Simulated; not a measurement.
Ideal-gas functions of B2H4O, SMILES `BBO` at 298.15 K and 1 bar, from a frequency run at PBE0-D4/def2-TZVP.

Molar mass 41.66 g/mol, point group Cs (symmetry number 1), electronic degeneracy 1, moments of inertia 9.305, 61.1, 66.239 u Å². Harmonic wavenumbers (cm⁻¹, unscaled): 249, 295, 413, 710, 742, 924, 942, 1024, 1162, 1191, 1399, 2483, 2570, 2636, 3871.

Use S(trans) = R[1.5 ln M + 2.5 ln T − 1.1517]; rotational temperatures θ = 24.2544 K / I; S(rot) = R[ln(√π/σ · √(T³/θAθBθC)) + 1.5]; for each mode x = 1.438777 ν̃/T, S = R[x/(eˣ − 1) − ln(1 − e⁻ˣ)] and H = RT x/(eˣ − 1); 1 cm⁻¹ = 0.0119627 kJ/mol; R = 8.31446 J/(mol·K).

Problem. By hand: the entropy, in J/(mol·K).

Solution. Translation 155.4. Rotation: θ = 2.6066, 0.397, 0.3662 K, giving 92.3. Vibration, mode by mode: 7.27, 6.05, 3.83, 1.23, 1.09, 0.53, 0.49, 0.36, 0.20, 0.18, 0.08, 0.00, 0.00, 0.00, 0.00, in all 21.3. Electronic 0.0. Sum 269.0 J/(mol·K).

Problem. By hand: H − E and G − E in kJ/mol, counted from the electronic energy.

Solution. Zero-point energy ½ × 20611 × 0.0119627 = 123.3; thermal vibration 4.2; translation, rotation and pV give 4 RT = 9.9. H − E = 137.4 kJ/mol, and G − E = 137.4 − 298.15 × 269.0/1000 = 57.2 kJ/mol.

Vibration gives 8 % of the entropy. The sum counts one conformer and one mirror image; others add a mixing term.

Wall times of runs on this molecule (7 atoms): PBE0-D4/def2-TZVP relaxation, 8.5 s; PBE0-D4/def2-TZVP vibrational analysis, 35 s. They ran on 2 threads of Arm Neoverse V2. The hosts were shared, so the times are rough. The program was a development build.
